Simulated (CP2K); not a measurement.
# CH2F3N (SMILES NC(F)(F)F) at AM1

Aim: the vertical electron affinity of CH2F3N at AM1, from 2 runs. 

Program for the calculation: CP2K 2026.2.

1 further run of the same task is left out (it didn't finish).

## (1) Starting point

The species is CH2F3N (7 atoms), meant as a singlet with charge 0. As SMILES, `NC(F)(F)F`. The shape is that of a GFN2-xTB optimisation.

Bond lengths: N1–C2 1.381 Å, C2–F3 1.371 Å, C2–F4 1.335 Å, C2–F5 1.334 Å, N1–H6 1.009 Å, N1–H7 1.009 Å. Angles: N1–C2–F3 115.1°, N1–C2–F4 111.5°, N1–C2–F5 111.5°, F3–C2–F4 105.0°, F3–C2–F5 105.1°, F4–C2–F5 108.0°, C2–N1–H6 113.3°, C2–N1–H7 113.3°, H6–N1–H7 112.6°.

## (2) A single-point energy at AM1

The input, molecule.xyz:

```xyz
7

N      0.148450     0.555550     0.699420
C      0.042200    -0.396590    -0.295710
F     -0.874300    -0.114950    -1.275680
F     -0.331390    -1.579950     0.197580
F      1.199030    -0.564400    -0.938390
H     -0.696230     0.662450     1.241780
H      0.512250     1.437890     0.371010
```

The input, qs.inp:

```
&GLOBAL
   PROJECT qs
   RUN_TYPE ENERGY
   PRINT_LEVEL MEDIUM
&END GLOBAL
&FORCE_EVAL
   METHOD QUICKSTEP
   &DFT
      ! Quickstep
      &QS
         METHOD AM1
         EPS_DEFAULT 1.0E-10
         &SE
            &COULOMB
               CUTOFF [angstrom] 50
               RC_RANGE [angstrom] 0
            &END COULOMB
            &EXCHANGE
               CUTOFF [angstrom] 50
               RC_RANGE [angstrom] 0
            &END EXCHANGE
         &END SE
      &END QS
      ! no periodic images
      &POISSON
         PERIODIC NONE
         POISSON_SOLVER ANALYTIC
      &END POISSON
      &SCF
         SCF_GUESS ATOMIC
         EPS_SCF 1.0E-07
         MAX_SCF 80
         ADDED_MOS 8
         &DIAGONALIZATION
            ALGORITHM STANDARD
         &END DIAGONALIZATION
         &MIXING
            METHOD DIRECT_P_MIXING
            ALPHA 0.4
         &END MIXING
      &END SCF
      &PRINT
         &MOMENTS
            PERIODIC F
            REFERENCE COM
            MAX_MOMENT 1
         &END MOMENTS
         &MO ON
            ENERGIES T
            OCCUPATION_NUMBERS T
            NDIGITS 6
            &EACH
               QS_SCF 0
            &END EACH
            ADD_LAST NUMERIC
         &END MO
         &HIRSHFELD OFF
         &END HIRSHFELD
      &END PRINT
   &END DFT
   &SUBSYS
      &CELL
         ABC 18.1 19 18.5
         PERIODIC NONE
      &END CELL
      &TOPOLOGY
         COORD_FILE_NAME molecule.xyz
         COORD_FILE_FORMAT XYZ
         &CENTER_COORDINATES
         &END CENTER_COORDINATES
      &END TOPOLOGY
   &END SUBSYS
&END FORCE_EVAL
```

The run is started by

```bash
OMP_NUM_THREADS=1 cp2k.psmp -i qs.inp -o qs.out
```

Output:

```text
CP2K| version string:                                       CP2K version 2026.2
[...]
 GLOBAL| Method name                                                        CP2K
[...]
 GLOBAL| Run type                                                         ENERGY
[...]
 *** WARNING in qs_environment.F:2210 :: More added MOs requested than     ***
 *** available. The full set of unoccupied MOs will be used. Use           ***
 *** 'ADDED_MOS -1' to always use all available MOs and to get rid of this ***
[...]
                             - Atoms:                                          7
[...]
                             - Spherical basis functions:                     22
[...]
 Number of electrons:                                                         32
[...]
     1 P_Mix/Diag. 0.40E+00    0.0     0.74735359       -60.7696634084 -6.08E+01
[...]
    18 DIIS/Diag.  0.56E-07    0.0     0.00000006       -66.8344125131  1.42E-14
  *** SCF run converged in    18 steps ***
  Core-core repulsion energy [eV]:                           2819.83534737793934
  Core Hamiltonian energy [eV]:                             -3042.36727735006207
  Two-electron integral energy [eV]:                        -3192.24984749854275
  Electronic energy [eV]:                                   -4638.49220109933412
  Total energy [eV]:                                        -1818.65685372139387
  Atomic reference energy [eV]:                              1812.17493092984137
  Heat of formation [kcal/mol]:                              -149.47670242028875
[...]
 SE_DIPOLE| Moment [Debye]          0.75266662      -2.13811517      -0.83875349
 SE_DIPOLE| Derivative [a.u.]       0.00000000       0.00000000       0.00000000
 ENERGY| Total FORCE_EVAL ( QS ) energy [hartree]            -66.834412513100020
[...]
```

Wall time 1.1 s (1 thread of AMD EPYC 7R43 (Zen 3), shared host); peak memory 0.18 GiB.

## (3) The doublet anion at the same level

molecule.xyz is that of step 2.

The input, qs.inp:

```
&GLOBAL
  PROJECT qs
  RUN_TYPE ENERGY
  PRINT_LEVEL MEDIUM
&END GLOBAL
&FORCE_EVAL
  METHOD QUICKSTEP
  &DFT
    CHARGE -1
    MULTIPLICITY 2
    SPIN_POLARIZED T
    &QS
      METHOD AM1
      EPS_DEFAULT 1.0E-10
      &SE
        &COULOMB
          CUTOFF [angstrom] 50
          RC_RANGE [angstrom] 0
        &END COULOMB
        &EXCHANGE
          CUTOFF [angstrom] 50
          RC_RANGE [angstrom] 0
        &END EXCHANGE
      &END SE
    &END QS
    &POISSON
      PERIODIC NONE
      POISSON_SOLVER ANALYTIC
    &END POISSON
    &SCF
      SCF_GUESS ATOMIC
      EPS_SCF 1.0E-07
      MAX_SCF 100
      ADDED_MOS 2
      &DIAGONALIZATION
        ALGORITHM STANDARD
      &END DIAGONALIZATION
      &MIXING
        METHOD DIRECT_P_MIXING
        ALPHA 0.4
      &END MIXING
    &END SCF
    &PRINT
      &MOMENTS
        PERIODIC F
        REFERENCE COM
        MAX_MOMENT 1
      &END MOMENTS
      &MO ON
        ENERGIES T
        OCCUPATION_NUMBERS T
        NDIGITS 6
        &EACH
          QS_SCF 0
        &END EACH
        ADD_LAST NUMERIC
      &END MO
      &HIRSHFELD OFF
      &END HIRSHFELD
    &END PRINT
  &END DFT
  &SUBSYS
    &CELL
      ABC 18.1 19 18.5
      PERIODIC NONE
    &END CELL
    &TOPOLOGY
      COORD_FILE_NAME molecule.xyz
      COORD_FILE_FORMAT XYZ
      &CENTER_COORDINATES
      &END CENTER_COORDINATES
    &END TOPOLOGY
  &END SUBSYS
&END FORCE_EVAL
```

The run is started by

```bash
OMP_NUM_THREADS=1 cp2k.psmp -i qs.inp > qs.out 2>&1
```

Output:

```text
CP2K| version string:                                       CP2K version 2026.2
[...]
 GLOBAL| Method name                                                        CP2K
[...]
 GLOBAL| Run type                                                         ENERGY
[...]
                             - Atoms:                                          7
[...]
                             - Spherical basis functions:                     22
[...]
 Number of electrons:                                                         17
[...]
     1 P_Mix/Diag. 0.40E+00    0.0     0.39238665       -61.2223708052 -6.12E+01
[...]
    32 DIIS/Diag.  0.80E-07    0.0     0.00000009       -66.7835417931 -2.84E-13
  *** SCF run converged in    32 steps ***
  Core-core repulsion energy [eV]:                           2819.83534737793934
  Core Hamiltonian energy [eV]:                             -3090.10761164935366
  Two-electron integral energy [eV]:                        -3094.00065352017373
  Electronic energy [eV]:                                   -4637.10793840944098
  Total energy [eV]:                                        -1817.27259103150141
  Atomic reference energy [eV]:                              1812.17493092984137
  Heat of formation [kcal/mol]:                              -117.55484391894549
[...]
 SE_DIPOLE| Moment [Debye]          0.50621797       1.02493845       1.63399958
 SE_DIPOLE| Derivative [a.u.]       0.00000000       0.00000000       0.00000000
 ENERGY| Total FORCE_EVAL ( QS ) energy [hartree]            -66.783541793066462
[...]
```

Run time: 1.1 s. Hardware: 1 thread of AMD EPYC 7R43 (Zen 3), shared host; peak memory 0.18 GiB.

## (4) What came out

Level: AM1.

| quantity | value |
| --- | --- |
| singlet CH2F3N: total energy | -66.83441 Eh |
| singlet CH2F3N: dipole moment | 2.42 D |
| singlet CH2F3N: HOMO energy | -11.75 eV |
| singlet CH2F3N: LUMO energy | 1.79 eV |
| singlet CH2F3N: HOMO–LUMO gap | 13.53 eV |
| singlet CH2F3N: heat of formation | -149.5 kcal/mol |
| doublet anion: total energy | -66.78354 Eh |
| doublet anion: HOMO energy (highest over α and β) | 0.97 eV |
| doublet anion: LUMO energy (lowest over α and β) | 9.94 eV |
| doublet anion: heat of formation | -117.6 kcal/mol |
| vertical electron affinity (to the doublet anion) | -1.384 eV |

The anion lies 1.38 eV (134 kJ/mol) above the neutral: the electron isn't bound at this level. The HOMO (doublet anion) lies at positive energy, 0.97 eV: the electron is unbound at this level or held by a compact basis; values depend on the basis.
